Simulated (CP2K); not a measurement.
**SiNH4O (SMILES N[SiH]O) at UPBE/DZVP-MOLOPT-SR-GTH (core potential)**

What is the vertical ionisation energy of SiNH4O at UPBE/DZVP-MOLOPT-SR-GTH (core potential)? 

Program for the calculation: CP2K 2026.2.

1 further run of the same task is left out (set aside as unsound or not needed).

### 1 The system as given

SiNH4O: 7 atoms, total charge 0, spin state doublet. SMILES: `N[SiH]O`. Geometry: relaxed at PBE0-D4/def2-TZVP. This is one conformer, not always the lowest.

Bond lengths: N1–Si2 1.723 Å, Si2–O3 1.649 Å, N1–H4 1.008 Å, N1–H5 1.009 Å, Si2–H6 1.500 Å, O3–H7 0.961 Å. Angles: N1–Si2–O3 109.4°, N1–Si2–H6 104.3°, O3–Si2–H6 112.7°, Si2–N1–H4 120.5°, Si2–N1–H5 118.7°, Si2–O3–H7 115.8°, H4–N1–H5 110.8°.

### 2 A single-point energy at UPBE/DZVP-MOLOPT-SR-GTH (core potential)

gas.inp reads:

```
&GLOBAL
 PROJECT_NAME gas
 RUN_TYPE ENERGY
 PRINT_LEVEL MEDIUM
&END GLOBAL
&FORCE_EVAL
 METHOD Quickstep
 &DFT
  BASIS_SET_FILE_NAME BASIS_MOLOPT
  POTENTIAL_FILE_NAME GTH_POTENTIALS
  CHARGE 0
  MULTIPLICITY 2
  UNRESTRICTED_KOHN_SHAM T
  &QS
   METHOD GPW
   EPS_DEFAULT 1.0E-10
  &END QS
  &MGRID
   CUTOFF 400
   REL_CUTOFF 50
   NGRIDS 4
  &END MGRID
  ! no periodic images
  &POISSON
   PERIODIC NONE
   POISSON_SOLVER MULTIPOLE
  &END POISSON
  ! self-consistent field
  &SCF
   SCF_GUESS ATOMIC
   EPS_SCF 1.0E-06
   MAX_SCF 50
   &OT ON
    MINIMIZER DIIS
    PRECONDITIONER FULL_SINGLE_INVERSE
   &END OT
   &OUTER_SCF
    EPS_SCF 1.0E-06
    MAX_SCF 10
   &END OUTER_SCF
  &END SCF
  &XC
   &XC_FUNCTIONAL PBE
   &END XC_FUNCTIONAL
  &END XC
  &PRINT
   &MOMENTS
    PERIODIC F
    REFERENCE COM
    MAX_MOMENT 1
   &END MOMENTS
   &MO_CUBES
    NLUMO 1
    NHOMO -1
    WRITE_CUBE F
   &END MO_CUBES
   &HIRSHFELD OFF
   &END HIRSHFELD
  &END PRINT
 &END DFT
 &SUBSYS
  &CELL
   ABC [angstrom] 10.3 9.5 10
   PERIODIC NONE
  &END CELL
  &COORD
   N     -0.694900     0.548300    -0.575200
   Si     0.293100     0.159000     0.781300
   O      1.622900    -0.672400     0.270300
   H     -0.355900     1.168100    -1.294800
   H     -1.685800     0.673200    -0.432900
   H     -0.599100    -0.661900     1.664700
   H      1.480900    -1.282400    -0.459000
  &END COORD
  &TOPOLOGY
   &CENTER_COORDINATES
   &END CENTER_COORDINATES
  &END TOPOLOGY
  &KIND N
   BASIS_SET DZVP-MOLOPT-SR-GTH-q5
   POTENTIAL GTH-PBE-q5
  &END KIND
  &KIND Si
   BASIS_SET DZVP-MOLOPT-SR-GTH-q4
   POTENTIAL GTH-PBE-q4
  &END KIND
  &KIND O
   BASIS_SET DZVP-MOLOPT-SR-GTH-q6
   POTENTIAL GTH-PBE-q6
  &END KIND
  &KIND H
   BASIS_SET DZVP-MOLOPT-SR-GTH-q1
   POTENTIAL GTH-PBE-q1
  &END KIND
 &END SUBSYS
&END FORCE_EVAL
```

Started as:

```
OMP_NUM_THREADS=1 cp2k.psmp gas.inp > gas.out
```

Output:

```text
CP2K| version string:                                       CP2K version 2026.2
[...]
 GLOBAL| Method name                                                        CP2K
[...]
 GLOBAL| Run type                                                         ENERGY
[...]
 DFT| Spin unrestricted (spin-polarized) Kohn-Sham calculation               UKS
 DFT| Multiplicity                                                             2
[...]
 DFT| Charge                                                                   0
[...]
 FUNCTIONAL| PBE:
 QS| Method:                                                                 GPW
[...]
 QS| Density cutoff [a.u.]:                                                200.0
[...]
 QS| Relative density cutoff [a.u.]:                                        25.0
[...]
                             - Atoms:                                          7
[...]
                             - Spherical basis functions:                     59
[...]
 Number of electrons:                                                         10
[...]
     1 OT DIIS     0.80E-01    1.5     0.09956832       -30.1804167994 -3.02E+01
[...]
    38 OT DIIS     0.80E-01    1.7     0.00000092       -32.2731670479 -3.91E-10
  *** SCF run converged in    38 steps ***
[...]
  Overlap energy of the core charge distribution:               0.00000025440448
  Self energy of the core charge distribution:                -82.27671418236285
  Core Hamiltonian energy:                                     23.62674175612819
  Hartree energy:                                              35.10753909072358
  Exchange-correlation energy:                                 -8.73073396676266
  Total energy:                                               -32.27316704786926
[...]
                     Mulliken Population Analysis
 #  Atom  Element  Kind  Atomic population (alpha,beta) Net charge  Spin moment
       1     N        1         2.684866     2.592300    -0.277166     0.092565
       2     Si       2         2.297779     1.472639     0.229582     0.825140
       3     O        3         3.194532     3.189074    -0.383606     0.005458
       4     H        4         0.442797     0.445006     0.112197    -0.002208
       5     H        4         0.443255     0.444388     0.112357    -0.001132
       6     H        4         0.505644     0.440096     0.054260     0.065548
       7     H        4         0.431127     0.416497     0.152376     0.014629
 # Total charge and spin       10.000000     9.000000    -0.000000     1.000000
[...]
  Dipole moment [Debye]
    X= -0.1563013E+01 Y=  0.3894571E+00 Z= -0.1612291E+01  Total=      2.2790723
[...]
 HOMO - LUMO gap [eV] :    4.573006
 ENERGY| Total FORCE_EVAL ( QS ) energy [hartree]            -32.273167047869258
[...]
```

Wall time 65 s (1 thread of Arm Neoverse V2, shared host); peak memory 0.98 GiB.

### 3 The singlet cation

molecule.xyz reads:

```xyz
7

N     -0.694900     0.548300    -0.575200
Si     0.293100     0.159000     0.781300
O      1.622900    -0.672400     0.270300
H     -0.355900     1.168100    -1.294800
H     -1.685800     0.673200    -0.432900
H     -0.599100    -0.661900     1.664700
H      1.480900    -1.282400    -0.459000
```

molecule.inp reads:

```
&GLOBAL
  PROJECT_NAME molecule
  RUN_TYPE ENERGY
  PRINT_LEVEL MEDIUM
&END GLOBAL

&FORCE_EVAL
  METHOD Quickstep
  &DFT
    BASIS_SET_FILE_NAME BASIS_MOLOPT
    POTENTIAL_FILE_NAME GTH_POTENTIALS
    CHARGE 1
    MULTIPLICITY 1
    &QS
      METHOD GPW
      EPS_DEFAULT 1.0E-10
    &END QS
    &MGRID
      CUTOFF 400
      REL_CUTOFF 50
      NGRIDS 4
    &END MGRID
    &POISSON
      PERIODIC NONE
      POISSON_SOLVER MULTIPOLE
    &END POISSON
    &SCF
      SCF_GUESS ATOMIC
      EPS_SCF 1.0E-06
      MAX_SCF 80
      ADDED_MOS 5
      &DIAGONALIZATION
        ALGORITHM STANDARD
      &END DIAGONALIZATION
      &MIXING
        METHOD BROYDEN_MIXING
        ALPHA 0.3
        NBUFFER 8
      &END MIXING
    &END SCF
    &XC
      &XC_FUNCTIONAL PBE
      &END XC_FUNCTIONAL
    &END XC
    &PRINT
      &MOMENTS
        PERIODIC F
        REFERENCE COM
        MAX_MOMENT 1
      &END MOMENTS
      &MO ON
        ENERGIES T
        OCCUPATION_NUMBERS T
        NDIGITS 6
        &EACH
          QS_SCF 0
        &END EACH
        ADD_LAST NUMERIC
      &END MO
      &HIRSHFELD OFF
      &END HIRSHFELD
    &END PRINT
  &END DFT
  &SUBSYS
    &CELL
      ABC [angstrom] 10.3 9.5 10
      PERIODIC NONE
    &END CELL
    &TOPOLOGY
      COORD_FILE_NAME molecule.xyz
      COORD_FILE_FORMAT XYZ
      &CENTER_COORDINATES
      &END CENTER_COORDINATES
    &END TOPOLOGY
    &KIND N
      BASIS_SET DZVP-MOLOPT-SR-GTH-q5
      POTENTIAL GTH-PBE-q5
    &END KIND
    &KIND Si
      BASIS_SET DZVP-MOLOPT-SR-GTH-q4
      POTENTIAL GTH-PBE-q4
    &END KIND
    &KIND O
      BASIS_SET DZVP-MOLOPT-SR-GTH-q6
      POTENTIAL GTH-PBE-q6
    &END KIND
    &KIND H
      BASIS_SET DZVP-MOLOPT-SR-GTH-q1
      POTENTIAL GTH-PBE-q1
    &END KIND
  &END SUBSYS
&END FORCE_EVAL
```

Started as:

```
OMP_NUM_THREADS=1 cp2k.psmp -i molecule.inp > molecule.out 2>&1
```

Output:

```text
CP2K| version string:                                       CP2K version 2026.2
[...]
 GLOBAL| Method name                                                        CP2K
[...]
 GLOBAL| Run type                                                         ENERGY
[...]
 DFT| Spin restricted Kohn-Sham (RKS) calculation                            RKS
 DFT| Multiplicity                                                             1
[...]
 DFT| Charge                                                                   1
[...]
 FUNCTIONAL| PBE:
 QS| Method:                                                                 GPW
[...]
 QS| Density cutoff [a.u.]:                                                200.0
[...]
 QS| Relative density cutoff [a.u.]:                                        25.0
[...]
                             - Atoms:                                          7
[...]
                             - Spherical basis functions:                     59
[...]
 Number of electrons:                                                         18
[...]
     1 NoMix/Diag. 0.30E+00    0.9     0.96016692       -31.0784825363 -3.11E+01
[...]
    21 Broy./Diag. 0.30E+00    1.2     0.00000069       -31.9914456336 -3.52E-06
  *** SCF run converged in    21 steps ***
[...]
  Overlap energy of the core charge distribution:               0.00000025440448
  Self energy of the core charge distribution:                -82.27671418236285
  Core Hamiltonian energy:                                     23.19255305070470
  Hartree energy:                                              35.48847117997025
  Exchange-correlation energy:                                 -8.39575593635738
  Total energy:                                               -31.99144563364080
[...]
                     Mulliken Population Analysis
 #  Atom  Element  Kind  Atomic population                           Net charge
       1     N        1          5.050610                             -0.050610
       2     Si       2          3.306502                              0.693498
       3     O        3          6.281388                             -0.281388
       4     H        4          0.843153                              0.156847
       5     H        4          0.843975                              0.156025
       6     H        4          0.880225                              0.119775
       7     H        4          0.794147                              0.205853
 # Total charge                             18.000000                  1.000000
[...]
  Dipole moment [Debye]
    X= -0.2495004E+01 Y=  0.1508851E+01 Z= -0.1840591E+00  Total=      2.9215666
 ENERGY| Total FORCE_EVAL ( QS ) energy [hartree]            -31.991445633640801
[...]
```

Wall time 25 s (1 thread of Arm Neoverse V2, shared host); peak memory 1.4 GiB.

### 4 Outcome

At UPBE/DZVP-MOLOPT-SR-GTH (core potential):

| quantity | value |
| --- | --- |
| doublet SiNH4O: total energy | -32.27317 Eh |
| doublet SiNH4O: dipole moment | 2.28 D |
| doublet SiNH4O: HOMO energy (highest over α and β) | -4.20 eV |
| doublet SiNH4O: LUMO energy (lowest over α and β) | -2.10 eV |
| doublet SiNH4O: ⟨S²⟩ | 0.752 |
| singlet cation: total energy | -31.99145 Eh |
| singlet cation: HOMO energy | -13.69 eV |
| singlet cation: LUMO energy | -10.88 eV |
| singlet cation: HOMO–LUMO gap | 2.81 eV |
| vertical ionisation energy (to the singlet cation) | 7.666 eV |

In words: Removing an electron at fixed nuclei costs 7.67 eV (740 kJ/mol). Only the singlet of the ionised species was computed; a triplet could lie lower.
